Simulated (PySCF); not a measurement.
# BF (SMILES [B]F) at RPA/STO-3G

What is the vertical singlet–triplet gap of BF at RPA/STO-3G? 

The calculation is run with PySCF 2.14.0.

**1. Starting point**

The species is BF (2 atoms), typed as a singlet with charge 0. SMILES: `[B]F`. Geometry: a GFN2-xTB relaxation, a rough one for these elements and not checked as a minimum.

Bond lengths: B1–F2 1.244 Å.

**2. A single-point energy at RPA/STO-3G**

Contents of run.py:

```python
from pyscf import gto, scf
from pyscf.gw.rpa import RPA

mol = gto.Mole()
mol.atom = [
    ('B', (0.000000, 0.000000, 0.000000)),
    ('F', (0.000000, 0.000000, 1.244390)),
]
mol.charge = 0
mol.basis = 'sto-3g'
mol.verbose = 3
mol.max_memory = 1860
mol.spin = 0
mol.build()

mf = scf.RHF(mol)
mf.conv_tol = 1e-10
mf.kernel()
if not mf.converged:
    mf = mf.newton().run(mf.mo_coeff, mf.mo_occ)

rpa = RPA(mf, frozen=2)
rpa.kernel()
e_exx = mf.e_tot
e_final = e_exx + rpa.e_corr
print(f'total energy: {e_final:.8f} hartree')
```

On the command line:

```console
$ OMP_NUM_THREADS=1 python run.py
```

The program printed:

```text
converged SCF energy = -122.356631291901
E(RPA) = -122.430363601254  E_corr = -0.0712777023888942  E_hf = -122.359085898866
total energy: -122.42790899 hartree
```

It took 0.52 s on 1 thread of Arm Neoverse V2, shared host; peak memory 0.12 GiB.

**3. The triplet, same level**

Contents of job.py:

```python
from pyscf import gto
from pyscf.gw.urpa import URPA

molecule = gto.M(
    atom='B 0.000000 0.000000 0.000000; F 0.000000 0.000000 1.244390',
    spin=2,
    verbose=3,
    charge=0,
    max_memory=1860,
    basis='sto-3g',
)

mf = molecule.UHF()
mf.conv_tol = 1e-10
mf.kernel()
if not mf.converged:
    mf = mf.newton().run(mf.mo_coeff, mf.mo_occ)

rpa = URPA(mf, frozen=2)
rpa.kernel()
e_exx = mf.e_tot
e_tot = e_exx + rpa.e_corr
print('Final energy', e_tot)
```

On the command line:

```console
$ OMP_NUM_THREADS=1 python job.py
```

The program printed:

```text
WARN: HOMO 0.219282681727286 >= LUMO -0.21826038858119

converged SCF energy = -122.262007166505  <S^2> = 2.010081  2S+1 = 3.0067131
E(URPA) = -122.310165997253  E_corr = -0.0459885060207655  E_hf = -122.264177491232
Final energy -122.3079956725255
```

It took 0.52 s on 1 thread of Arm Neoverse V2, shared host; peak memory 0.12 GiB.

**4. Summary of results**

Level: RPA/STO-3G, 2 core orbitals frozen.

| quantity | value |
| --- | --- |
| singlet: total energy | -122.42791 Eh |
| singlet: dipole moment (Hartree–Fock density) | 1.17 D |
| singlet: HOMO energy (Hartree–Fock orbitals) | -7.57 eV |
| singlet: LUMO energy (Hartree–Fock orbitals) | 9.06 eV |
| singlet: HOMO–LUMO gap (Hartree–Fock orbitals) | 16.64 eV |
| singlet: RPA correlation energy (valence) | -71.3 mEh |
| triplet: total energy | -122.30800 Eh |
| triplet: dipole moment (Hartree–Fock density) | 0.66 D |
| triplet: HOMO energy (Hartree–Fock orbitals) (highest over α and β) | -4.58 eV |
| triplet: LUMO energy (Hartree–Fock orbitals) (lowest over α and β) | 6.81 eV |
| triplet: RPA correlation energy (valence) | -46.0 mEh |
| triplet: ⟨S²⟩ | 2.010 |
| vertical energy of the triplet above the singlet | 3.263 eV |

What this shows: At this shape the triplet lies 3.26 eV (75 kcal/mol) above the singlet.
